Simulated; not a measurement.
Input file:

```yaml
crystal:
  periodic: [false, false, false]
  atoms:
    - {symbol: Si, position_ang: [0.004053, 0.000000, 0.532729]}
    - {symbol: O, position_ang: [-0.021964, 0.000002, -1.124355]}
    - {symbol: H, position_ang: [1.476262, -0.000114, 0.783135]}
    - {symbol: H, position_ang: [-0.620188, 1.217950, 1.110025]}
    - {symbol: H, position_ang: [-0.620376, -1.217854, 1.110025]}
basis:
  gaussian: {orbitals: cc-pVDZ}
magnetization: {spin_polarized: true, initial_magnetization: 3}
correlation: {method: bccd, electrons: outside_noble_gas}
```

```sh
$ dft run in.yaml --threads 1 --pin off --events-out ev --progress --plain --max-ram 2393MiB
```

Question: Roughly how long does this take on 1 thread of Arm Neoverse V2, shared host, and how much host memory?

Answer: 6.5 s wall and 0.18 GiB.

```
440 factors; integrals over basis functions are off by at most 1.1e-3 eV
mean field evaluation 1: about -9936.2771 eV, gradient 1.2e1 eV
mean field evaluation 2: about -9936.3296 eV, gradient 1.3e1 eV
mean field evaluation 4: about -9938.4213 eV, gradient 4.2e0 eV
mean field evaluation 8: about -9938.9361 eV, gradient 5.7e-1 eV
mean field evaluation 16: about -9938.9542 eV, gradient 3.4e-6 eV
mean field evaluation 32: about -9937.4676 eV, gradient 9.8e-4 eV
mean field evaluation 64: about -9937.0606 eV, gradient 3.7e0 eV
mean field evaluation 96: about -9937.3887 eV, gradient 6.9e-1 eV
mean field evaluation 128: about -9936.8230 eV, gradient 2.9e-2 eV
mean field evaluation 160: about -9938.3438 eV, gradient 1.1e0 eV
...
cycle   9  -7.50621485 eV  change    2.6e-4 eV  update   5.8e-4
cycle  10  -7.50575322 eV  change    4.6e-4 eV  update   4.1e-4
cycle  11  -7.50577497 eV  change   -2.2e-5 eV  update   2.9e-4
cycle  12  -7.50587060 eV  change   -9.6e-5 eV  update   2.0e-4
cycle  13  -7.50597795 eV  change   -1.1e-4 eV  update   1.3e-4
cycle  14  -7.50601865 eV  change   -4.1e-5 eV  update   6.0e-5
cycle  15  -7.50603817 eV  change   -2.0e-5 eV  update   2.9e-5
cycle  16  -7.50605005 eV  change   -1.2e-5 eV  update   1.9e-5
cycle  17  -7.50605881 eV  change   -8.8e-6 eV  update   1.4e-5
cycle  18  -7.50606125 eV  change   -2.4e-6 eV  update   9.4e-6
Total energy: -9946.46022111 eV, -365.5256711729 hartree
```
